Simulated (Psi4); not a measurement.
**C2H3O2 (SMILES CC([O])=O): UTPSS/aug-cc-pVDZ**

What is the vertical doublet–quartet gap of C2H3O2 at UTPSS/aug-cc-pVDZ? 

The results are computed with Psi4 1.11.

2 further runs of the same task are left out: 2 set aside as unsound or not needed.

## Step 1: The structure to begin with

C2H3O2 has 7 atoms, charge 0, and is taken as a doublet. SMILES: `CC([O])=O`. The coordinates come from a PBE0-D4/def2-TZVP relaxation.

Bond lengths: C1–C2 1.483 Å, C2–O3 1.251 Å, C2–O4 1.249 Å, C1–H5 1.090 Å, C1–H6 1.092 Å, C1–H7 1.092 Å. Angles: C1–C2–O3 124.3°, C1–C2–O4 124.7°, O3–C2–O4 111.0°, C2–C1–H5 110.3°, C2–C1–H6 109.3°, C2–C1–H7 109.2°, H5–C1–H6 110.1°, H5–C1–H7 109.9°, H6–C1–H7 108.0°.

## Step 2: Energy and gradient at UTPSS/aug-cc-pVDZ

File c2h3o2.xyz:

```xyz
7
C2H3O2
C     -0.205800     0.612400    -0.181600
C      0.251400    -0.748200     0.190400
O      1.053300    -0.992800     1.119400
O     -0.108400    -1.799900    -0.380000
H     -0.923800     0.559300    -0.999400
H     -0.661900     1.090200     0.687400
H      0.656400     1.210900    -0.481900
```

File c2h3o2_ase.py:

```python
import numpy as np
from ase.calculators.psi4 import Psi4
from ase.io import read

a = read('c2h3o2.xyz')
calc = Psi4(atoms=a, method='tpss', basis='aug-cc-pVDZ', memory='1600MB', num_threads=1, charge=0, multiplicity=2, label='psi4-calc', reference='uks')
calc.psi4.set_options({'puream': True, 'e_convergence': 1e-09, 'd_convergence': 1e-08, 'scf_type': 'pk', 'dft_radial_points': 99, 'dft_spherical_points': 590, 'maxiter': 200})
a.calc = calc

forces = a.get_forces()
print(f'energy: {a.get_potential_energy():.6f} eV')
print('forces / eV A^-1')
print(np.round(forces, 5))
```

On the command line:

```console
$ python c2h3o2_ase.py
```

psi4-calc.dat:

```text
[...]
  Running in c1 symmetry.
[...]
  Nuclear repulsion =  113.751886211324276
[...]
  Multiplicity = 2
[...]
  Nalpha       = 16
  Nbeta        = 15
[...]
    Number of basis functions: 119
[...]
   @UKS iter   1:  -228.17367099656192   -2.56060e-01   6.73361e-03 DIIS/ADIIS
[...]
   @UKS iter  13:  -228.48690659520528   -4.40536e-12   5.04516e-09 DIIS
[...]
   @S^2 Observed:                7.540048785E-01
[...]
    Orbital Energies [Eh]
    ---------------------
    Alpha Occupied:
       1A    -18.964587     2A    -18.963163     3A    -10.144409
       4A    -10.037557     5A     -1.077738     6A     -0.961304
       7A     -0.727759     8A     -0.520608     9A     -0.473358
      10A     -0.455123    11A     -0.452307    12A     -0.393075
      13A     -0.380954    14A     -0.315192    15A     -0.294175
      16A     -0.292855
    Alpha Virtual:
      17A     -0.048412    18A     -0.020131    19A      0.018398
      20A      0.020073    21A      0.027633    22A      0.060968
      23A      0.062642    24A      0.073041    25A      0.081313
[...]
  @UKS Final Energy:  -228.48690659520528
   => Energetics <=
    Nuclear Repulsion Energy =            113.7518862113242761
    One-Electron Energy =                -536.0933424136796930
    Two-Electron Energy =                 222.9817015431451068
    DFT Exchange-Correlation Energy =     -29.1271519359949771
    Empirical Dispersion Energy =           0.0000000000000000
    VV10 Nonlocal Energy =                  0.0000000000000000
    Total Energy =                       -228.4869065952052836
[...]
 Multipole Moments:
 ------------------------------------------------------------------------------------
     Multipole            Electronic (a.u.)      Nuclear  (a.u.)        Total (a.u.)
 ------------------------------------------------------------------------------------
 L = 1.  Multiply by 2.5417464519 to convert [e a0] to [Debye]
 Dipole X            :          1.1840577           -1.5707630           -0.3867054
 Dipole Y            :         -3.5846456            4.7442647            1.1596191
 Dipole Z            :          0.9592592           -1.2730430           -0.3137837
 Magnitude           :                                                    1.2620292
[...]
  -Total Gradient:
     Atom            X                  Y                   Z
    ------   -----------------  -----------------  -----------------
       1        0.000835626797    -0.003272170897     0.000564632494
       2        0.006841808522    -0.021528531597     0.005339681947
       3       -0.020969680047     0.004340936872    -0.024583242428
       4        0.010943369934     0.026810504841     0.016657516194
       5        0.004228180525     0.000235521495     0.004778213333
       6        0.002897533488    -0.002927518604    -0.004769828887
       7       -0.004780632445    -0.003653489960     0.002009116495
[...]
```

The script printed:

```text
energy: -6217.445417 eV
forces / eV A^-1
[[-0.04297  0.16826 -0.02903]
 [-0.35182  1.10704 -0.27458]
 [ 1.0783  -0.22322  1.26412]
 [-0.56273 -1.37865 -0.85656]
 [-0.21742 -0.01211 -0.24571]
 [-0.149    0.15054  0.24527]
 [ 0.24583  0.18787 -0.10331]]
```

Wall time 1.7 min (1 thread of Intel Xeon Platinum 8488C (Sapphire Rapids), shared host); peak memory 0.77 GiB.

## Step 3: The quartet at the same level

File calc.py:

```python
import psi4

psi4.set_memory(1600000000)
psi4.set_num_threads(1)
psi4.core.set_output_file('run.log', False)

mol = psi4.geometry("""
0 4
C     -0.205800     0.612400    -0.181600
C      0.251400    -0.748200     0.190400
O      1.053300    -0.992800     1.119400
O     -0.108400    -1.799900    -0.380000
H     -0.923800     0.559300    -0.999400
H     -0.661900     1.090200     0.687400
H      0.656400     1.210900    -0.481900
symmetry c1
""")

psi4.set_options({
    'basis': 'aug-cc-pVDZ',
    'reference': 'uks',
    'puream': True,
    'e_convergence': 1e-09,
    'd_convergence': 1e-08,
    'scf_type': 'pk',
    'dft_radial_points': 99,
    'dft_spherical_points': 590,
    'maxiter': 200,
})

energy_value, wavefunction = psi4.gradient("tpss", return_wfn=True)
psi4.oeprop(wavefunction, "LOWDIN_CHARGES", "MAYER_INDICES", "DIPOLE", title="TPSS")
print('gradient / Eh bohr^-1')
print(energy_value.np.round(6))
print(f'energy = {wavefunction.energy():.10f} Eh')
```

On the command line:

```console
$ python calc.py
```

run.log, cut to the lines that bear on the results:

```text
[...]
  Running in c1 symmetry.
[...]
  Nuclear repulsion =  113.751886211324276
[...]
  Multiplicity = 4
[...]
  Nalpha       = 17
  Nbeta        = 14
[...]
    Number of basis functions: 119
[...]
   @UKS iter   1:  -227.92996851019359   -1.23580e-02   6.89133e-03 DIIS/ADIIS
[...]
   @UKS iter  19:  -228.27710339354809   -5.22959e-12   5.88861e-09 DIIS
[...]
   @S^2 Observed:                3.760869579E+00
[...]
  @UKS Final Energy:  -228.27710339354809
   => Energetics <=
    Nuclear Repulsion Energy =            113.7518862113242761
    One-Electron Energy =                -535.6805642374717991
    Two-Electron Energy =                 222.8144143874305882
    DFT Exchange-Correlation Energy =     -29.1628397548311646
    Empirical Dispersion Energy =           0.0000000000000000
    VV10 Nonlocal Energy =                  0.0000000000000000
    Total Energy =                       -228.2771033935480887
[...]
  -Total Gradient:
     Atom            X                  Y                   Z
    ------   -----------------  -----------------  -----------------
       1       -0.009400906949     0.012204188120    -0.008339351037
       2        0.067427684629    -0.181129465478     0.054685125300
       3       -0.090617334953     0.055085946917    -0.100992305562
       4        0.024790578638     0.139022100087     0.048433702699
       5        0.005187468968    -0.000747393165     0.005571662420
       6        0.008580115893    -0.011075439356    -0.006197173861
       7       -0.005971948821    -0.013353513759     0.006834013187
[...]
 Multipole Moments:
 ------------------------------------------------------------------------------------
     Multipole            Electronic (a.u.)      Nuclear  (a.u.)        Total (a.u.)
 ------------------------------------------------------------------------------------
 L = 1.  Multiply by 2.5417464519 to convert [e a0] to [Debye]
 Dipole X            :          1.3962685           -1.5707630           -0.1744945
 Dipole Y            :         -4.3818109            4.7442647            0.3624538
 Dipole Z            :          1.1155032           -1.2730430           -0.1575397
 Magnitude           :                                                    0.4320184
[...]
```

The script printed:

```text
gradient / Eh bohr^-1
[[-0.009401  0.012204 -0.008339]
 [ 0.067428 -0.181129  0.054685]
 [-0.090617  0.055086 -0.100992]
 [ 0.024791  0.139022  0.048434]
 [ 0.005187 -0.000747  0.005572]
 [ 0.00858  -0.011075 -0.006197]
 [-0.005972 -0.013354  0.006834]]
energy = -228.2771033935 Eh
```

Wall time 2.3 min (1 thread of Intel Xeon Platinum 8488C (Sapphire Rapids), shared host); peak memory 0.76 GiB.

## Step 4: Outcome

At UTPSS/aug-cc-pVDZ:

| quantity | value |
| --- | --- |
| doublet: total energy | -228.48691 Eh |
| doublet: dipole moment | 3.21 D |
| doublet: HOMO energy (highest over α and β) | -7.51 eV |
| doublet: LUMO energy (lowest over α and β) | -5.86 eV |
| doublet: ⟨S²⟩ | 0.754 |
| doublet: largest force on an atom | 1.718 eV/Å |
| quartet: total energy | -228.27710 Eh |
| quartet: dipole moment | 1.10 D |
| quartet: HOMO energy (highest over α and β) | -2.19 eV |
| quartet: ⟨S²⟩ | 3.761 |
| quartet: largest force on an atom | 10.329 eV/Å |
| vertical energy of the quartet above the doublet | 5.709 eV |

What this shows: At this shape the quartet lies 5.71 eV (132 kcal/mol) above the doublet. The largest force (doublet) is 1.72 eV/Å: the shape isn't a stationary point for this species at this level.
